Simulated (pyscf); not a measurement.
Insertion: `[CH3][CH2][Br]` + `[F][C][F]` [singlet] → `[F][CH]([F])[CH2][CH2][Br]`

Gas phase, singlet surface, charge 0. Bonds broken: C1–H4. Bonds formed: C1–C10, H4–C10. Single points on ωB97X-D3(BJ)/def2-SVP structures (PySCF, gas phase).

Transition state (Å):

```xyz
11

C     -1.0558     0.5902    -0.5236
C      0.0224    -0.5285    -0.5864
Br    -0.5737    -2.1698     0.2382
H     -1.1638     0.3261     0.7302
H     -1.9505     0.2800    -1.0747
H     -0.5993     1.4727    -0.9930
H      0.9459    -0.2253    -0.0757
H      0.2449    -0.7387    -1.6417
F     -0.9730     1.9158     1.7365
C     -1.8287     1.4181     0.7893
F     -2.8459     0.7661     1.4289
```

One imaginary mode, 1158i cm⁻¹; descent along it reached the two sides named.

| bond | change | reactant side (Å) | saddle | product side |
|---|---|---|---|---|
| C1–H4 | breaks | 1.100 | 1.286 | 2.200 |
| C1–C10 | forms | 3.9 | 1.734 | 1.513 |
| H4–C10 | forms | 3.8 | 1.280 | 1.103 |

Electronic energies relative to the separated reactants (kcal/mol):

```
level                   barrier  reaction energy  reverse barrier
----------------------  -------  ---------------  ---------------
ωB97X-D3(BJ)/def2-TZVP     66.1            -61.3            127.3
PBE/def2-TZVP              57.6            -59.5            117.1
r²SCAN/def2-TZVP           60.0            -62.7            122.7
B3LYP-D3(BJ)/def2-TZVP     64.6            -59.9            124.6
PBE0-D3(BJ)/def2-TZVP      59.4            -64.9            124.3
M06-2X/def2-TZVP           63.6            -62.7            126.3
ωB97M-D3(BJ)/def2-TZVP     66.8            -58.3            125.2
HF/def2-TZVP               87.2            -52.8            140.0
```

With ωB97M-D3(BJ)/def2-TZVP energies and thermal terms (ideal gas, 1 atm, RRHO with modes under 100 cm⁻¹ raised to 100, one conformer, R ln 2 for rigid chiral ones), in kcal/mol:

| T (K) | ΔH‡ | ΔG‡ | ΔH | ΔG |
|---|---|---|---|---|
| 298 | 66.6 | 78.7 | -54.7 | -42.0 |
| 600 | 66.9 | 91.0 | -54.4 | -29.1 |
| 900 | 67.6 | 102.9 | -53.7 | -16.6 |
| 1200 | 68.3 | 114.5 | -52.8 | -4.4 |

From the product side, •H₂C–CH₂–CH(F)–F + Br• lies, by one bond made or cut, 51.3 kcal/mol under this saddle at ωB97M-D3(BJ). One saddle was located; it need not be the lowest between these sides. Elements up to Kr have no core potential and no relativistic terms here.
